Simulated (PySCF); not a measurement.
Structure with atom numbers: `[CH3:1][C@H:2]1[CH2:3][CH2:4][N:5]1[CH3:6]` (H(Xn): hydrogen on atom n). Ha(C3), Ha(C4) are cis to C1 on the ring; Hb(C3), Hb(C4) are trans to C1 on the ring.

[PySCF: GFN2-xTB geometry; shielding tensors at PBE0/pcSseg-1 (GIAO); equivalent nuclei averaged; a single conformation; isolated molecule; no relativistic terms]

List the cross peaks expected in HSQC, COSY and HMBC spectra.

## Answers



HSQC (one-bond C–H):
| δH | δC |
| --- | --- |
| 3.49 (Ha(C4)) | 53.4 (C4) |
| 2.80 (H(C2)) | 64.5 (C2) |
| 2.62 (Hb(C4)) | 53.4 (C4) |
| 2.27 (H(C6)) | 45.0 (C6) |
| 1.91 (Hb(C3)) | 24.5 (C3) |
| 1.60 (Ha(C3)) | 24.5 (C3) |
| 1.20 (H(C1)) | 24.9 (C1) |

COSY cross peaks (H two or three bonds apart, from the bond graph; peaks can be absent where the dihedral angle is near 90°):
| δH | δH |
| --- | --- |
| 3.49 (Ha(C4)) | 2.62 (Hb(C4)) |
| 3.49 (Ha(C4)) | 1.91 (Hb(C3)) |
| 3.49 (Ha(C4)) | 1.60 (Ha(C3)) |
| 2.80 (H(C2)) | 1.91 (Hb(C3)) |
| 2.80 (H(C2)) | 1.60 (Ha(C3)) |
| 2.80 (H(C2)) | 1.20 (H(C1)) |
| 2.62 (Hb(C4)) | 1.91 (Hb(C3)) |
| 2.62 (Hb(C4)) | 1.60 (Ha(C3)) |
| 1.91 (Hb(C3)) | 1.60 (Ha(C3)) |

HMBC (two and three bonds, from the bond graph):
| δH | δC |
| --- | --- |
| 3.49 (Ha(C4)) | 64.5 (C2), 45.0 (C6), 24.5 (C3) |
| 2.80 (H(C2)) | 53.4 (C4), 45.0 (C6), 24.9 (C1), 24.5 (C3) |
| 2.62 (Hb(C4)) | 64.5 (C2), 45.0 (C6), 24.5 (C3) |
| 2.27 (H(C6)) | 64.5 (C2), 53.4 (C4) |
| 1.91 (Hb(C3)) | 64.5 (C2), 53.4 (C4), 24.9 (C1) |
| 1.60 (Ha(C3)) | 64.5 (C2), 53.4 (C4), 24.9 (C1) |
| 1.20 (H(C1)) | 64.5 (C2), 24.5 (C3) |

δ = σ(ref) − σ, references computed at the same level: $^{1}$H (31.72 ppm), $^{13}$C (186.93 ppm) against TMS.

Short H···H contacts in this conformer between protons four or more bonds apart (candidates for NOE cross peaks, intensity ∝ r⁻⁶): Hb(C4)···H(C6) 2.51 Å, H(C2)···H(C6) 2.51 Å, H(C1)···Ha(C3) 2.55 Å.

Shifts are as computed. Against solution values, carbons near 30 ppm lie about +3 ppm off and those near 130 ppm about +5 ppm. Of 1211 compounds with measured shifts, 218 miss one by over three times the rms of a fit or turn the order of signals round; such compounds aren't used in these exercises.

The PBE0/pcSseg-1 NMR shielding run behind this (17 atoms in its input) took 17 s on one thread (processor not recorded).
